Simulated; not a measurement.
Mulliken charges of `FC1C=N1` from ωB97M-V/def2-TZVPP (PBE0-D4/def2-TZVP geometry).

| atom | x (Å) | y (Å) | z (Å) | charge (e) |
| --- | --- | --- | --- | --- |
| F1 | -1.547 | -0.061 | -0.648 | -0.211 |
| C2 | -0.204 | 0.122 | -0.525 | 0.142 |
| C3 | 0.407 | -0.048 | 0.744 | -0.035 |
| N4 | 0.563 | -1.029 | -0.031 | -0.168 |
| H5 | 0.178 | 0.716 | -1.347 | 0.099 |
| H6 | 0.645 | 0.235 | 1.761 | 0.172 |

Problem. By hand: the dipole of these point charges (1 e Å = 4.8032 D).

Solution. Σ q r = (0.317, 0.316, 0.211) e Å, of length 0.495 e Å = 2.38 D.

Problem. How does the dipole of the full density compare? (Best estimate.)

Solution. The calculation gave: (0.249, 0.411, 0.259) e Å, 2.62 D; the point charges give 0.91 times that, at 13° from its direction.

Point charges leave out the atoms' own dipoles, such as those of lone pairs, and Mulliken's split depends on the basis, so the close match here is no proof of good charges.

Wall times of runs on this molecule (6 atoms): PBE0-D4/def2-TZVPP single point, 1.4 s; B97M-V/def2-TZVPP single point, 4.7 s; PBE0-D4/def2-TZVP relaxation, 13 s; PBE0-D4/def2-TZVP vibrational analysis, 44 s. They ran on 2 threads of Arm Neoverse V1. The hosts were shared, and the program was a development build.
